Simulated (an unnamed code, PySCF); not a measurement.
The pair A = H2S (SMILES S) (first 3 atoms), B = H2S (SMILES S); geometry from B3LYP-D3(BJ)/def2-TZVP.
(charge 0, multiplicity 1):
```xyz
6

S     -0.532    -0.170    -0.047
H      0.136     0.982    -0.224
H      0.512    -0.910    -0.455
S      1.088    -0.445     3.656
H      0.434    -0.354     2.481
H      0.007    -0.923     4.293
```

Correlated levels freeze the cores. CBS: X⁻³ extrapolation of the correlation energy, Hartree–Fock from the larger set. MP2 and its Hartree–Fock in aug-cc-pV(Q+d)Z are density fitted.

Run with the unnamed code (Gaussian orbitals); PySCF for the dispersion terms. Values without a source in brackets are computed.

The monomers are drawn apart, rigid, along the line of their centres of mass. Counterpoise-corrected interaction energies (kcal/mol):

```csv
level,R = 5.099 Å,R = 6.183 Å
PBE/def2-TZVPPD,-0.7580,-0.2604
PBE-D3(BJ)/def2-TZVPPD,-1.0131,-0.3383
wB97M-V/def2-TZVPPD,-0.7848,-0.2945
"MP2/CBS(aug-cc-pV(T+d)Z, aug-cc-pV(Q+d)Z) + ΔCCSD(T)/aug-cc-pV(T+d)Z",-0.8317,-0.2989
```

### Question
R is the distance of the centres of mass. Find the local exponent m of E ∝ R⁻ᵐ between the two points.

### Answer

m = ln(E₁/E₂)/ln(R₂/R₁): PBE/def2-TZVPPD 5.5; PBE-D3(BJ)/def2-TZVPPD 5.7; wB97M-V/def2-TZVPPD 5.1; MP2/CBS(aug-cc-pV(T+d)Z, aug-cc-pV(Q+d)Z) + ΔCCSD(T)/aug-cc-pV(T+d)Z 5.3. For scale, two fixed dipoles give m = 3, dipole and quadrupole 4, quadrupoles 5, and dispersion or dipole-induced dipole 6 at long range; at these distances several terms mix, and what is left of overlap and damping shifts m, so it need not match one of them.

The unnamed code is a program for electronic structure.
